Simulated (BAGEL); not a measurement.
**C2H4N (SMILES [CH2]N=C) at UHF/6-31G(d) (density fitting with qzvpp-jkfit, spherical functions)**

Aim: the vertical ionisation energy of C2H4N at UHF/6-31G* (density fitting with qzvpp-jkfit, spherical functions), from 2 runs. 

Program for the calculation: BAGEL 1.2.2.

4 further runs of the same task are left out: 4 that didn't finish. Runs told in other sessions of the task aren't counted.

### 1 The structure to begin with

The species is C2H4N (7 atoms), meant as a doublet with charge 0. As SMILES, `[CH2]N=C`. Geometry: relaxed at GFN2-xTB.

Bond lengths: C1–N2 1.288 Å, N2–C3 1.288 Å, C1–H4 1.076 Å, C1–H5 1.086 Å, C3–H6 1.076 Å, C3–H7 1.086 Å. Angles: C1–N2–C3 132.4°, N2–C1–H4 118.0°, N2–C1–H5 123.5°, N2–C3–H6 117.9°, N2–C3–H7 123.5°, H4–C1–H5 118.4°, H6–C3–H7 118.4°.

### 2 A single-point energy at UHF/6-31G(d) (density fitting with qzvpp-jkfit, spherical functions)

calc.json reads:

```json
{ "bagel" : [

{
  "title" : "molecule",
  "basis" : "6-31gs.json",
  "df_basis" : "qzvpp-jkfit",
  "angstrom" : true,
  "geometry" : [
    { "atom" : "C", "xyz" : [   -0.965000,    0.224720,   -0.638670 ] },
    { "atom" : "N", "xyz" : [   -0.290780,   -0.385320,    0.273070 ] },
    { "atom" : "C", "xyz" : [    0.928770,   -0.274370,    0.672530 ] },
    { "atom" : "H", "xyz" : [   -1.879780,   -0.228600,   -0.978660 ] },
    { "atom" : "H", "xyz" : [   -0.700770,    1.205200,   -1.023830 ] },
    { "atom" : "H", "xyz" : [    1.185490,   -0.691760,    1.630880 ] },
    { "atom" : "H", "xyz" : [    1.722060,    0.150120,    0.064670 ] }
  ]
},
{
  "title" : "uhf",
  "nopen" : 1
},
{
  "title" : "print",
  "file" : "orbitals.molden",
  "orbitals" : true
}

]}
```

The basis set 6-31G* is read from a file made from the Basis Set Exchange's data (not shown).

The run is started by

```
$ BAGEL_NUM_THREADS=1 BAGEL calc.json > calc.out
```

Standard output:

```text
* using 1 threads per process

  ===============================================================
  ===============================================================

  *** Geometry ***

  { "atom" : "C", "xyz" : [     -1.823586,      0.424659,     -1.206911 ] },
  { "atom" : "N", "xyz" : [     -0.549495,     -0.728149,      0.516028 ] },
  { "atom" : "C", "xyz" : [      1.755121,     -0.518484,      1.270898 ] },
  { "atom" : "H", "xyz" : [     -3.552269,     -0.431991,     -1.849399 ] },
  { "atom" : "H", "xyz" : [     -1.324263,      2.277498,     -1.934758 ] },
  { "atom" : "H", "xyz" : [      2.240251,     -1.307237,      3.081917 ] },
  { "atom" : "H", "xyz" : [      3.254222,      0.283686,      0.122209 ] },

  Number of auxiliary basis functions:      299

  Since a DF basis is specified, we compute 2- and 3-index integrals:
    o Being stored without compression. Storage requirement is 0.006 GB

  Number of basis functions:       50
  Number of electrons      :       23

    * METHOD: MOLECULE                             0.07

  *** Open-shell HF ***

  === Nuclear Repulsion ===
    66.9380509733

      * DIIS with orbital gradients will be used.

  === UHF iteration (6-31gs.json) ===
      0       -132.31173241          0.04841144           0.02
      1       -132.39794517          0.02744606           0.02
      2       -132.42125237          0.01794450           0.02
      3       -132.43585413          0.00165686           0.02
      4       -132.43905346          0.00086922           0.02
      5       -132.44053724          0.00065145           0.02
      6       -132.44238578          0.00022020           0.02
      7       -132.44246882          0.00009017           0.02
      8       -132.44247745          0.00002491           0.02
      9       -132.44247786          0.00000727           0.02
     10       -132.44247797          0.00000269           0.02
     11       -132.44247800          0.00000147           0.02
     12       -132.44247802          0.00000047           0.02
     13       -132.44247802          0.00000020           0.02
     14       -132.44247802          0.00000007           0.02
     15       -132.44247802          0.00000002           0.02
     16       -132.44247802          0.00000001           0.02
    * SCF iteration converged.

    * S^2 (UHF) is 0.9486

    * Permanent dipole moment:
           (   -0.272745,    -0.362268,     0.256003) a.u.

    * METHOD: UHF                                  0.39

    * METHOD: PRINT                                0.01

  ===============================================================
```

Run time: 0.58 s. Hardware: 1 thread of Arm Neoverse V1, shared host.

### 3 The singlet cation, same level

calc.json reads:

```json
{ "bagel" : [

{
  "title" : "molecule",
  "basis" : "6-31gs.json",
  "df_basis" : "qzvpp-jkfit",
  "angstrom" : true,
  "geometry" : [
    { "atom" : "C", "xyz" : [      -0.965000,       0.224720,      -0.638670 ] },
    { "atom" : "N", "xyz" : [      -0.290780,      -0.385320,       0.273070 ] },
    { "atom" : "C", "xyz" : [       0.928770,      -0.274370,       0.672530 ] },
    { "atom" : "H", "xyz" : [      -1.879780,      -0.228600,      -0.978660 ] },
    { "atom" : "H", "xyz" : [      -0.700770,       1.205200,      -1.023830 ] },
    { "atom" : "H", "xyz" : [       1.185490,      -0.691760,       1.630880 ] },
    { "atom" : "H", "xyz" : [       1.722060,       0.150120,       0.064670 ] }
  ]
},

{
  "title" : "hf",
  "charge" : 1
},

{
  "title" : "print",
  "file" : "orbitals.molden",
  "orbitals" : true
}

]}
```

The basis set 6-31G* is read from a file made from the Basis Set Exchange's data (not shown).

The run is started by

```
$ BAGEL_NUM_THREADS=1 BAGEL calc.json > calc.out
```

Standard output:

```text
* using 1 threads per process

  ===============================================================
  ===============================================================

  *** Geometry ***

  { "atom" : "C", "xyz" : [     -1.823586,      0.424659,     -1.206911 ] },
  { "atom" : "N", "xyz" : [     -0.549495,     -0.728149,      0.516028 ] },
  { "atom" : "C", "xyz" : [      1.755121,     -0.518484,      1.270898 ] },
  { "atom" : "H", "xyz" : [     -3.552269,     -0.431991,     -1.849399 ] },
  { "atom" : "H", "xyz" : [     -1.324263,      2.277498,     -1.934758 ] },
  { "atom" : "H", "xyz" : [      2.240251,     -1.307237,      3.081917 ] },
  { "atom" : "H", "xyz" : [      3.254222,      0.283686,      0.122209 ] },

  Number of auxiliary basis functions:      299

  Since a DF basis is specified, we compute 2- and 3-index integrals:
    o Being stored without compression. Storage requirement is 0.006 GB

  Number of basis functions:       50
  Number of electrons      :       23

    * METHOD: MOLECULE                             0.07

  *** RHF ***

  === Nuclear Repulsion ===
    66.9380509733

      * DIIS with orbital gradients will be used.

  === RHF iteration (6-31gs.json) ===
      0       -132.08257101          0.02202419           0.01
      1       -132.14969510          0.01226438           0.01
      2       -132.17203504          0.00289351           0.01
      3       -132.17359839          0.00026399           0.01
      4       -132.17362222          0.00010666           0.01
      5       -132.17362810          0.00004603           0.01
      6       -132.17362981          0.00002228           0.01
      7       -132.17363037          0.00000568           0.01
      8       -132.17363039          0.00000196           0.01
      9       -132.17363039          0.00000078           0.01
     10       -132.17363039          0.00000013           0.01
     11       -132.17363039          0.00000003           0.01
     12       -132.17363039          0.00000001           0.01
    * SCF iteration converged.

    * Permanent dipole moment:
           (   -0.428024,    -0.566639,     0.401711) a.u.

    * METHOD: HF                                   0.18

    * METHOD: PRINT                                0.01

  ===============================================================
```

Run time: 0.38 s. Hardware: 1 thread of Arm Neoverse V1, shared host.

### 4 Summary of results

At UHF/6-31G* (density fitting with qzvpp-jkfit, spherical functions):

| quantity | value |
| --- | --- |
| doublet C2H4N: total energy | -132.44248 Eh |
| doublet C2H4N: dipole moment | 1.32 D |
| doublet C2H4N: ⟨S²⟩ | 0.949 |
| singlet cation: total energy | -132.17363 Eh |
| singlet cation: HOMO energy | -18.30 eV |
| singlet cation: LUMO energy | -5.85 eV |
| singlet cation: HOMO–LUMO gap | 12.45 eV |
| vertical ionisation energy (to the singlet cation) | 7.316 eV |

In words: Removing an electron at fixed nuclei costs 7.32 eV (706 kJ/mol). ⟨S²⟩ (doublet C2H4N) is 0.95 where a pure doublet has 0.75: the reference is spin-contaminated.
